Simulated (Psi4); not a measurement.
**CH5BCl− (SMILES C[BH2-]Cl) at HF/STO-3G**

Aim: the vertical singlet–triplet gap of CH5BCl− at HF/STO-3G, from 2 runs. 

The results are computed with Psi4 1.11.

1 further run of the same task is left out (set aside as unsound or not needed).

### Step 1. Starting point

CH5BCl− has 8 atoms, charge -1, and is taken as a singlet. As SMILES, `C[BH2-]Cl`. The shape is that of a GFN2-xTB optimisation.

Bond lengths: C1–B2 1.631 Å, B2–Cl3 1.898 Å, C1–H4 1.092 Å, C1–H5 1.092 Å, C1–H6 1.094 Å, B2–H7 1.209 Å, B2–H8 1.209 Å. Some angles: C1–B2–Cl3 107.8°, C1–B2–H7 112.7°, C1–B2–H8 112.6°, Cl3–B2–H7 105.6°, Cl3–B2–H8 105.6°, B2–C1–H4 112.4°, B2–C1–H5 112.3°, B2–C1–H6 110.4°, H7–B2–H8 111.9°, H4–C1–H5 107.1°.

### Step 2. The energy at HF/STO-3G

The input, input.in:

```
memory 1600 mb

molecule system {
  -1 1
  C     -0.250810     0.813210    -0.116160
  B      0.045260    -0.779890     0.071810
  Cl     1.891270    -0.985600     0.462900
  H     -0.018060     1.387960     0.783050
  H      0.327230     1.249260    -0.933990
  H     -1.308080     0.980960    -0.342480
  H     -0.541280    -1.254220     1.016390
  H     -0.145530    -1.411680    -0.941510
  units angstrom
  symmetry c1
  no_reorient
  no_com
}

set {
  basis         STO-3G
  puream        true
  e_convergence 1e-09
  d_convergence 1e-08
  scf_type      pk
}

energy_value, wavefunction = energy("hf", return_wfn=True)
oeprop(wavefunction, "WIBERG_LOWDIN_INDICES", "LOWDIN_CHARGES", "MULLIKEN_CHARGES")
```

On the command line:

```
$ psi4 -i input.in -o input.out -n 1
```

input.out:

```text
[...]
  Running in c1 symmetry.
[...]
  Nuclear repulsion =   89.231483692041138
[...]
  Multiplicity = 1
[...]
  Nalpha       = 17
  Nbeta        = 17
[...]
    Number of basis functions: 24
[...]
   @RHF iter   1:  -519.23381355155720   -2.34664e+00   4.49929e-03 ADIIS/DIIS
[...]
   @RHF iter   9:  -519.24592313508015    0.00000e+00   1.52301e-09 DIIS
[...]
    Orbital Energies [Eh]
    ---------------------
    Doubly Occupied:
       1A   -103.306849     2A    -10.769414     3A    -10.007940
       4A     -7.450905     5A     -7.447491     6A     -7.447459
       7A     -7.103564     8A     -0.715667     9A     -0.665335
      10A     -0.375875    11A     -0.304882    12A     -0.299514
      13A     -0.181809    14A     -0.180339    15A     -0.137001
      16A     -0.084924    17A     -0.081676
[...]
  @RHF Final Energy:  -519.24592313508015
   => Energetics <=
    Nuclear Repulsion Energy =             89.2314836920411381
    One-Electron Energy =                -903.8335294037556196
    Two-Electron Energy =                 295.3561225766342773
    Total Energy =                       -519.2459231350801474
[...]
 Multipole Moments:
 ------------------------------------------------------------------------------------
     Multipole            Electronic (a.u.)      Nuclear  (a.u.)        Total (a.u.)
 ------------------------------------------------------------------------------------
 L = 1.  Multiply by 2.5417464519 to convert [e a0] to [Debye]
 Dipole X            :        -56.6477408           55.1560222           -1.4917186
 Dipole Y            :         29.4650254          -28.0116182            1.4534071
 Dipole Z            :        -13.8608127           13.4413385           -0.4194742
 Magnitude           :                                                    2.1245177
[...]
  Mulliken Charges: (a.u.)
   Center  Symbol    Alpha    Beta     Spin     Total
       1     C     3.13045  3.13045  0.00000 -0.26090
       2     B     2.42880  2.42880  0.00000  0.14241
       3    CL     8.76484  8.76484  0.00000 -0.52969
       4     H     0.50056  0.50056  0.00000 -0.00111
       5     H     0.50058  0.50058  0.00000 -0.00116
       6     H     0.50485  0.50485  0.00000 -0.00970
       7     H     0.58494  0.58494  0.00000 -0.16988
       8     H     0.58499  0.58499  0.00000 -0.16997
   Total alpha = 17.00000, Total beta = 17.00000, Total charge = -1.00000
[...]
```

Run time: 2 s. Hardware: 1 thread of Intel Xeon Platinum 8259CL at 2.50GHz (Skylake/Cascade Lake), shared host; peak memory 0.18 GiB.

### Step 3. The triplet: energy and forces at UHF/STO-3G

The input, ch5bcl.json:

```json
{
  "schema_name": "qcschema_input",
  "schema_version": 1,
  "molecule": {
    "schema_name": "qcschema_molecule",
    "schema_version": 2,
    "symbols": ["C", "B", "Cl", "H", "H", "H", "H", "H"],
    "geometry": [-0.47396221, 1.53674418, -0.21951059, 0.085529, -1.47377851, 0.13570123, 3.57398233, -1.86251407, 0.87475422, -0.03412845, 2.62286427, 1.47975004, 0.61837508, 2.36075926, -1.7649853, -2.47191295, 1.85374574, -0.6471934, -1.02287096, -2.3701323, 1.92069874, -0.27501184, -2.66768858, -1.77919604],
    "molecular_charge": -1,
    "molecular_multiplicity": 3,
    "fix_symmetry": "c1",
    "fix_com": true,
    "fix_orientation": true
  },
  "driver": "gradient",
  "model": {
    "method": "scf",
    "basis": "STO-3G"
  },
  "keywords": {
    "reference": "uhf",
    "puream": true,
    "e_convergence": 1e-09,
    "d_convergence": 1e-08,
    "scf_type": "pk",
    "maxiter": 200,
    "scf_properties": ["MAYER_INDICES", "WIBERG_LOWDIN_INDICES", "LOWDIN_CHARGES"]
  }
}
```

On the command line:

```
$ psi4 --qcschema ch5bcl.json -n 1 --memory 1600MB
```

stdout:

```text
[...]
  Running in c1 symmetry.
[...]
  Nuclear repulsion =   89.231483681052993
[...]
  Multiplicity = 3
[...]
  Nalpha       = 18
  Nbeta        = 16
[...]
    Number of basis functions: 24
[...]
   @UHF iter   1:  -518.74098580308532   -1.85381e+00   6.58896e-03 ADIIS/DIIS
[...]
   @UHF iter  27:  -518.79708668376452   -7.95808e-13   4.04250e-09 DIIS
[...]
   @S^2 Observed:                2.004717366E+00
[...]
    Orbital Energies [Eh]
    ---------------------
    Alpha Occupied:
       1A   -103.489653     2A    -10.724317     3A    -10.178727
       4A     -7.635451     5A     -7.617461     6A     -7.612395
       7A     -6.869943     8A     -0.836949     9A     -0.633233
      10A     -0.365717    11A     -0.300832    12A     -0.269107
      13A     -0.261926    14A     -0.231564    15A     -0.196329
      16A     -0.079921    17A     -0.055967    18A      0.339580
    Alpha Virtual:
      19A      0.943863    20A      0.976077    21A      0.995531
      22A      1.060081    23A      1.139966    24A      1.153535
[...]
  @UHF Final Energy:  -518.79708668376452
   => Energetics <=
    Nuclear Repulsion Energy =             89.2314836810529926
    One-Electron Energy =                -902.4599281764917578
    Two-Electron Energy =                 294.4313578116743315
    Total Energy =                       -518.7970866837645190
  UHF NO Occupations:
  HONO-2 :   16  A 1.9987776
  HONO-1 :   17  A 1.0000000
[...]
 Multipole Moments:
 ------------------------------------------------------------------------------------
     Multipole            Electronic (a.u.)      Nuclear  (a.u.)        Total (a.u.)
 ------------------------------------------------------------------------------------
 L = 1.  Multiply by 2.5417464519 to convert [e a0] to [Debye]
 Dipole X            :        -54.9178063           55.1560222            0.2382159
 Dipole Y            :         29.1779899          -28.0116183            1.1663717
 Dipole Z            :        -13.4871595           13.4413384           -0.0458212
 Magnitude           :                                                    1.1913309
[...]
  -Total Gradient:
     Atom            X                  Y                   Z
    ------   -----------------  -----------------  -----------------
       1        0.002321270866     0.018941561594    -0.000961204355
       2        0.280950045398    -0.002318666627     0.057287204821
       3       -0.274279057188     0.030439892669    -0.058069773349
       4        0.002179771419    -0.004175995421     0.002339797566
       5        0.002771247528    -0.004416362780    -0.000685222340
       6       -0.000165172588    -0.013756479229     0.001044239035
       7       -0.009523441953    -0.011237650456     0.012815740983
       8       -0.004254663498    -0.013476299736    -0.013770782365
[...]
```

The result, in JSON:

```text
{
 "driver": "gradient",
 "model": {
  "method": "scf",
  "basis": "STO-3G"
 },
 "success": true,
 "return_result": [0.0023212708661569104, 0.018941561594351355, -0.0009612043552772835, 0.2809500453976297, -0.00231866662692648, 0.05728720482068922, -0.27427905718788137, 0.030439892668513185, -0.058069773348531514, 0.002179771419479226, -0.004175995421403789, 0.0023397975658746573, 0.0027712475281453375, -0.004416362780013949, -0.000685222339641911, -0.00016517258808590451, -0.013756479229220728, 0.0010442390351515368, -0.009523441952966144, -0.01123765045642211, 0.012815740983145585, -0.004254663497531085, -0.013476299736290442, -0.01377078236527679],
 "properties": {
  "calcinfo_nbasis": 24,
  "calcinfo_nmo": 24,
  "calcinfo_nalpha": 18,
  "calcinfo_nbeta": 16,
  "calcinfo_natom": 8,
  "nuclear_repulsion_energy": 89.23148368105299,
  "return_energy": -518.7970866837645,
  "return_gradient": [0.0023212708661569104, 0.018941561594351355, -0.0009612043552772835, 0.2809500453976297, -0.00231866662692648, 0.05728720482068922, -0.27427905718788137, 0.030439892668513185, -0.058069773348531514, 0.002179771419479226, -0.004175995421403789, 0.0023397975658746573, 0.0027712475281453375, -0.004416362780013949, -0.000685222339641911, -0.00016517258808590451, -0.013756479229220728, 0.0010442390351515368, -0.009523441952966144, -0.01123765045642211, 0.012815740983145585, -0.004254663497531085, -0.013476299736290442, -0.01377078236527679],
  "scf_one_electron_energy": -902.4599281764918,
  "scf_two_electron_energy": 294.43135781167433,
  "scf_dipole_moment": [0.23821588357921542, 1.1663716752658928, -0.04582115665723663],
  "scf_total_energy": -518.7970866837645,
  "scf_total_gradient": [0.0023212708661569104, 0.018941561594351355, -0.0009612043552772835, 0.2809500453976297, -0.00231866662692648, 0.05728720482068922, -0.27427905718788137, 0.030439892668513185, -0.058069773348531514, 0.002179771419479226, -0.004175995421403789, 0.0023397975658746573, 0.0027712475281453375, -0.004416362780013949, -0.000685222339641911, -0.00016517258808590451, -0.013756479229220728, 0.0010442390351515368, -0.009523441952966144, -0.01123765045642211, 0.012815740983145585, -0.004254663497531085, -0.013476299736290442, -0.01377078236527679],
  "scf_iterations": 27
 }
}
```

Run time: 2.4 s. Hardware: 1 thread of Intel Xeon Platinum 8259CL at 2.50GHz (Skylake/Cascade Lake), shared host; peak memory 0.18 GiB.

### Step 4. What came out

At HF/STO-3G:

| quantity | value |
| --- | --- |
| singlet: total energy | -519.24592 Eh |
| singlet: HOMO energy | -2.22 eV |
| singlet: LUMO energy | 20.17 eV |
| singlet: HOMO–LUMO gap (to an unbound level, set by the basis) | 22.39 eV |
| triplet: total energy | -518.79709 Eh |
| triplet: HOMO energy (highest over α and β) | 9.24 eV |
| triplet: ⟨S²⟩ | 2.005 |
| triplet: largest force on an atom | 14.745 eV/Å |
| vertical energy of the triplet above the singlet | 12.213 eV |

At this shape the triplet lies 12.21 eV (282 kcal/mol) above the singlet. For an anion a state so high probably lies above electron detachment. In a minimal basis such a difference can be off by several eV, whatever the method. Mulliken charges (singlet) run from -0.53 on Cl3 to +0.14 on B2. The HOMO (triplet) lies at positive energy, 9.24 eV: the electron is unbound at this level or held by a compact basis; values depend on the basis.
